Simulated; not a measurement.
Input file:

```yaml
crystal:
  periodic: [false, false, false]
  atoms:
    - {symbol: Ga, position_ang: [0.000013, -0.353433, 2.046784]}
    - {symbol: P, position_ang: [-0.000005, -0.514710, -0.817362]}
    - {symbol: N, position_ang: [0.000032, -0.153890, -2.256686]}
    - {symbol: H, position_ang: [-0.000039, 1.022032, 1.027264]}
basis:
  gaussian: {orbitals: "6-31G*"}
correlation: {active_space: {window: {electrons: 2, orbitals: 2}}}
magnetization: {spin_polarized: true, initial_magnetization: 0}
```

```sh
$ dft run in.yaml --threads 1 --pin off --events-out ev --progress --plain --max-ram 2393MiB
```

(1) One thing in this input was set wrong on purpose, beside settings that are merely unusual. What is the gravest fault, and what does the program do?

Answers

(1) Active space on unrestricted orbitals. How the run ends: refused.
```
Error: invalid value for `correlation.active_space`: it starts from restricted Hartree–Fock orbitals; set hamiltonian.xc: hf without magnetization.spin_polarized
```

Run time: a run of the calculation behind this (4 atoms in its input) lasted 0.07 s of wall time on one thread of Intel Xeon at 2.5 GHz. The host was shared with other jobs. The program was a development build.
